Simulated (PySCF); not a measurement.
Nonlinear optical response: propargylamine (C#CCN, C$_{3}$H$_{5}$N)

Geometry:
```tsv
atom	x (Å)	y (Å)	z (Å)
C1	1.982	-0.318	-0.378
C2	0.831	-0.394	-0.042
C3	-0.576	-0.439	0.354
N4	-1.329	0.786	0.129
H5	3.001	-0.255	-0.676
H6	-0.639	-0.696	1.416
H7	-1.070	-1.255	-0.182
H8	-1.290	1.033	-0.853
H9	-0.894	1.551	0.632
```

Level of theory: PySCF 2.14.0, quadratic response CAM-B3LYP/aug-cc-pVTZ first hyperpolarisability, Taylor convention, gas phase. Geometry: PBE0-D3(BJ)/def2-TZVP.

(1) Give β for the processes computed.

(2) Which lowest excitations, dipole and polarisabilities go with it?

Results:

(1) In au, Taylor convention; the vector part is βᵢ = ⅓ Σⱼ (βᵢⱼⱼ + βⱼᵢⱼ + βⱼⱼᵢ); β∥ is 3/5 of the vector part along the dipole, the dipole points from − to +:
```tsv
process	λ (nm)	β vector norm	β∥	β HRS	depolarisation ratio
static β(0;0,0)	∞	55.3	-32.4	22.5	5.31
second harmonic β(−2ω;ω,ω)	1907	56.6	-33.3	23.2	5.17
Pockels β(−ω;ω,0)	1907	55.7	-32.7	–	–
second harmonic β(−2ω;ω,ω)	1064	59.7	-35.4	24.9	4.83
Pockels β(−ω;ω,0)	1064	56.7	-33.4	–	–
```

(2) S1 6.07 eV (f = 0.046); S2 6.39 eV (f = 0.000); S3 6.73 eV (f = 0.002); dipole 0.80 D; isotropic α 45.9 au static, 46.0 au at 1907 nm, 46.3 au at 1064 nm, 46.4 au at 953.5 nm, 47.7 au at 532 nm.

The PySCF run behind this (9 atoms in its input) took 24 s of wall time on one thread of AMD EPYC 9R14, with a peak memory of 0.86 GiB. The host was shared with other jobs.
